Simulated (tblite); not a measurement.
Species: C5H7 (doublet state).
SMILES: `[CH]1CC=CC1`

Level: GFN2-xTB in tblite, geometry and Hessian alike; calculated harmonic values, unscaled, isolated species. Errors from tens to a few hundred cm⁻¹ against measured bands are possible. Open shells enter through the occupations alone, without spin polarisation, and single modes of such species can be off by tens of per cent.

Harmonic wavenumbers (cm⁻¹): 209.4, 290.9, 366.3, 708.6, 715.3, 754.1, 869.4, 877.1, 933.8, 969.5, 999.5, 1025.1, 1051.5, 1069.5, 1075.3, 1111.5, 1247.4, 1261.2, 1286.4, 1325.7, 1436.3, 1437.7, 1687.4, 2811.4, 2815.6, 2867.3, 2876.9, 3107.2, 3123.8, 3159.0.

A = 8069, B = 7572, C = 4103 MHz; mass 67.055 u (most abundant isotopes); point group C2v, symmetry number 2; spin multiplicity 2.

Task: What is the zero-point energy?

Result: ½Σν̃ = 21735 cm⁻¹ = 62.14 kcal/mol.

Task: Give the ideal-gas entropy at 273.15 K and 1 bar in the rigid-rotor, harmonic-oscillator model (classical rotation).

Result: Translation 38.12, rotation 23.03, vibration 5.61, spin (R ln 2) 1.38: S = 68.1 cal/(mol K).

Task: And Cp and H(273.15 K) − H(0)?

Result: Cp = 18.39 cal/(mol K), of which vibrations give 10.45 (their classical limit is 30 R = 59.6); H(273.15 K) − H(0) = 3.20 kcal/mol without the zero-point energy, 1.02 from vibrations.

Task: How do the functions run with temperature in this model?

Result: 
| T (K) | S (cal/(mol K)) | Cp (cal/(mol K)) | H − H(0) (kcal/mol) | G − H(0) (kcal/mol) | ln q(vib) |
| --- | --- | --- | --- | --- | --- |
| 50 | 49.1 | 8.2 | 0.40 | -2.05 | 0.00 |
| 100 | 55.2 | 9.8 | 0.84 | -4.67 | 0.07 |
| 298.15 | 69.8 | 20.1 | 3.68 | -17.14 | 1.11 |
| 373.15 | 74.9 | 25.2 | 5.38 | -22.56 | 1.72 |
| 500 | 83.3 | 32.8 | 9.07 | -32.60 | 2.93 |
| 750 | 98.8 | 43.1 | 18.66 | -55.40 | 5.67 |
| 1000 | 112.1 | 49.8 | 30.34 | -81.80 | 8.51 |

q(vib) and H(0) count from the zero-point level.

Task: What must be added to the electronic energy to get the Gibbs energy at 273.15 K and 1 bar?

Result: ZPE + [H(273.15 K) − H(0)] − T·S = 62.14 + 3.20 − 18.61 = 46.73 kcal/mol.

Task: Which modes carry the vibrational entropy at 273.15 K?

Result: 209.4 cm⁻¹: 1.89; 290.9 cm⁻¹: 1.32; 366.3 cm⁻¹: 0.96; 708.6 cm⁻¹: 0.23; 715.3 cm⁻¹: 0.22; 754.1 cm⁻¹: 0.19 cal/(mol K); the other 24 give 0.79 together.

Hindered rotation and anharmonicity are outside this model.

The GFN2-xTB harmonic vibrations run behind this (12 atoms in its input) took 0.15 s on one thread of Arm Neoverse V2. The host was shared with other jobs.
